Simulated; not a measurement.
For HgO (Pnma, No. 62), PBE (PAW) gives:

- bulk modulus B0 = 15.9 GPa
- cohesive energy = 1.96 eV/atom

Task: What does r²SCAN (plane waves, PAW) give for the same quantities?

Result: 
- bulk modulus: 36.1 GPa (goes up by 130 %)
- cohesive energy: 2.05 eV/atom (goes up by 0.09 eV/atom)

Changes are worked out from the printed values.

Unless a cell is named, each level is at its own relaxed cell (PBE 18.74, r²SCAN 16.75 Å³/atom).

Levels without +SOC leave out spin–orbit coupling, which shifts energies and cells of such heavy elements.

Caveats: the bulk modulus is −V dP/dV from two relaxed cells at ±2 % in volume (PBE, r²SCAN); the cell is over a tenth larger than the published one: the level's own overestimate first of all, though another phase or state, or a fault of the published cell, is possible (PBE). The program's density-functional and Hartree–Fock values are scalar-relativistic unless marked +SOC, with PAW data made under PBE.
